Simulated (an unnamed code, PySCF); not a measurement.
Wanted: the gas-phase enthalpy of formation of COC(F)(F)F at 298 K. Reaction (SMILES): COC(F)(F)F [trifluoro(methoxy)methane] + 3 C (CH4) + O (H2O) → 3 CF (CH3F) [fluoromethane] + 2 CO (CH4O); bond separation energy.

Geometries: B3LYP-D3(BJ)/def2-TZVP minima from the unnamed code, one conformer each, not searched for the lowest. Cores are frozen in the correlated levels unless marked. UHF or UKS for open shells. Spin-orbit coupling is left out. Non-relativistic. CBS(X,Y): correlation extrapolated as X^-3; Hartree-Fock from the larger set. [CCSD(T)-MP2]/basis is that difference in the basis named. Thermal terms are rigid-rotor harmonic-oscillator values from B3LYP-D3(BJ) frequencies (unnamed code or PySCF) at 298.15 K and 1 atm. 1 Eh = 627.5095 kcal/mol. PBE is always shown; the other two functionals were drawn at random. The atomisation route leaves out scalar relativity and anharmonic zero-point terms, the atoms' spin-orbit terms, and in the frozen-core level the core correlation. Atomic data: G2/97 table in ASE.

Tabulated enthalpies of formation of the partners: C (CH4) -17.8 kcal/mol, ATcT 1.112; CF (CH3F) -56.5 kcal/mol, ATcT 1.112; CO (CH4O) -48.0 kcal/mol, ATcT 1.112; O (H2O) -57.8 kcal/mol, ATcT 1.112.

```json
[
 {"level": "PBE/def2-TZVPD (unnamed code)", "computed ΔH of the reaction (kcal/mol)": "54.7", "ΔHf by atomisation and measured atoms (kcal/mol)": "-242.5"},
 {"level": "B3LYP-D3(BJ)/def2-TZVPD (unnamed code + dftd3)", "computed ΔH of the reaction (kcal/mol)": "52.7", "ΔHf by atomisation and measured atoms (kcal/mol)": "-206.5"},
 {"level": "PBE0-D4/def2-TZVPD (unnamed code + dftd4)", "computed ΔH of the reaction (kcal/mol)": "57.4", "ΔHf by atomisation and measured atoms (kcal/mol)": "-215.4"},
 {"level": "RI-MP2/CBS(cc-pVTZ,cc-pVQZ)+[CCSD(T)-MP2]/cc-pVTZ (unnamed code)", "computed ΔH of the reaction (kcal/mol)": "57.7", "ΔHf by atomisation and measured atoms (kcal/mol)": "-213.9"}
]
```

Problem. Derive ΔHf from the reaction at each level, and compare how far the levels part by the two routes.

Solution. 
The partners sum to -154.3 kcal/mol (products minus other reactants), so ΔHf = (-154.3 - ΔH):
- PBE/def2-TZVPD: -209.0
- B3LYP-D3(BJ)/def2-TZVPD: -207.0
- PBE0-D4/def2-TZVPD: -211.7
- RI-MP2/CBS(cc-pVTZ,cc-pVQZ)+[CCSD(T)-MP2]/cc-pVTZ: -212.0
All levels span 5.0 kcal/mol by the reaction and 36.0 by atomisation; without PBE they span 5.0 and 8.9. The target has no sound value in the tables used.
